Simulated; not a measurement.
The input, for the program:

```yaml
crystal:
  periodic: [false, false, false]
  atoms:
    - {symbol: N, position_ang: [0.000000, 0.000000, -1.246404]}
    - {symbol: C, position_ang: [0.000000, 0.000000, -0.100798]}
    - {symbol: H, position_ang: [0.000000, 0.000000, 1.347202]}
basis:
  gaussian: {orbitals: 6-31G}
correlation: {active_space: {window: {electrons: 6, orbitals: 4}}}
scf: {lower_state_search: off}
```

```sh
$ dft run in.yaml --threads 1 --pin off --events-out ev --progress --plain --max-ram 2393MiB
```

The program prints:

```
these checks for a lower state are left out or cut short: stability, starts, cluster_reference, orbital_swaps, neighbouring_geometries, increment
291 factors; integrals over basis functions are off by at most 2.0e-4 eV
mean field evaluation 1: about -2521.7336 eV, gradient 3.0e1 eV
mean field evaluation 2: about -2521.7450 eV, gradient 3.0e1 eV
mean field evaluation 4: about -2524.1400 eV, gradient 2.5e0 eV
mean field evaluation 8: about -2524.1853 eV, gradient 4.8e-4 eV
a density is far from that of the atoms, so the factors are made again for it
316 factors; integrals over basis functions are off by at most 3.6e-5 eV
mean field evaluation 16: about -2521.7336 eV, gradient 3.0e1 eV
mean field -2524.18551475 eV, -92.7621067125 hartree, gradient 3.7e-6 eV, S^2 0.000000; 1 other end points of the search recorded, 0 dependent functions left out
reference -2524.18551475 eV, -92.7621067125 hartree; 7, 7 occupied and 13, 13 virtual orbitals, 316 factors
state -2524.91334035 eV, -92.7888538102 hartree
Total energy: -2524.91334035 eV, -92.7888538102 hartree
Checks for a lower state left out: stability, starts, cluster_reference, orbital_swaps, neighbouring_geometries, increment
```

Natural occupations: 1.9999 1.9999 1.9499 0.0504.

Ran on 1 thread of Arm Neoverse V1, shared host: 0.18 s wall, 0.15 GiB peak host memory.
